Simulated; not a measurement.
# C2H3FN2: the cost of one run

The runs use an electronic-structure code, Gaussian basis; the settings change from run to run.

## (1) The molecule

An earlier PBE0-D4 in a triple-zeta def2 set relaxation fixed the geometry.

SMILES `NC1=NC1F`, 8 atoms, charge 0, spin multiplicity 1.

Atoms are counted from 1 here; the program's logs count them from 0.

Bond lengths: N1–C2 1.328 Å, N1–H6 1.003 Å, N1–H7 1.007 Å, C2–N3 1.273 Å, C2–C4 1.414 Å, N3–C4 1.456 Å, C4–F5 1.372 Å, C4–H8 1.087 Å. Angles: C2–N1–H6 119.9°, C2–N1–H7 119.4°, H6–N1–H7 118.3°, N1–C2–N3 142.1°, N1–C2–C4 152.5°, N3–C2–C4 65.4°, C2–N3–C4 62.0°, C2–C4–N3 52.7°, C2–C4–F5 119.3°, C2–C4–H8 126.5°, N3–C4–F5 117.4°, N3–C4–H8 120.8°, F5–C4–H8 109.4°.

## (2) wB97X-V/pcseg-2

Set apart from the defaults: charge +1, multiplicity 2, coordinates scaled by 1.05.

The input, in.yaml:

```yaml
crystal:
  periodic: [false, false, false]
  atoms:
    - {symbol: N, position_ang: [-0.091018, 1.466924, -0.366691]}
    - {symbol: C, position_ang: [0.101549, 0.209717, 0.206003]}
    - {symbol: N, position_ang: [0.730614, -0.406394, 1.212257]}
    - {symbol: C, position_ang: [-0.107402, -1.259106, 0.258993]}
    - {symbol: F, position_ang: [0.599455, -2.105942, -0.668049]}
    - {symbol: H, position_ang: [-0.590199, 1.552124, -1.289755]}
    - {symbol: H, position_ang: [0.496479, 2.281801, -0.038448]}
    - {symbol: H, position_ang: [-1.042668, -1.799080, 0.627101]}
basis:
  gaussian: {orbitals: pcseg-2}
total_charge: 1
magnetization: {spin_polarized: true, initial_magnetization: 1}
hamiltonian: {xc: {name: wB97X-V}}
```

Command:

```console
$ dft run in.yaml --threads 2 --pin off --events-out ev --progress --plain --max-ram 4352MiB
```

Q: Estimate wall time and peak memory on 2 threads of Arm Neoverse V1, shared host.

About 40 s, with a peak of 0.77 GiB.
